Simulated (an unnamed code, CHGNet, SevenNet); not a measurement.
**InSe (R3m, No. 160): properties by level of theory**

| level (code) | lattice parameter a (Å) | lattice parameter c (Å) |
|---|---|---|
| CHGNet 0.3.0 | 4.125 | 25.862 |
| CHGNet-r²SCAN | 4.162 | 24.796 |
| SevenNet-l3i5 | 4.092 | 29.372 |
| LDA (unnamed code) | 3.973 | (withheld) |
| PBE (unnamed code) | (withheld) | 27.839 |
| PBEsol (unnamed code) | (withheld) | 25.288 |

**Question.** Some entries are withheld; supply them.

**Answer.** 
- LDA (unnamed code), lattice parameter c (Å): 24.397
- PBE (unnamed code), lattice parameter a (Å): 4.087
- PBEsol (unnamed code), lattice parameter a (Å): 4.009

Caveats: LDA has no dispersion term either, though it tends to give short spacings of layers, chains or molecules (LDA); for a layered or molecular solid the relaxed cell lies over 5 % above the published volume, where the minimum can be shallow (PBE); the cell comes from a level without a dispersion term, which matters for the spacing of layers, chains or molecules (PBE, PBEsol); the structure is the same as under PBE, but with the layers farther apart (SevenNet-l3i5). The unnamed code's density-functional and Hartree–Fock values are scalar-relativistic unless marked +SOC, with PAW data made under PBE.

Static lattice: no zero-point or thermal effects.
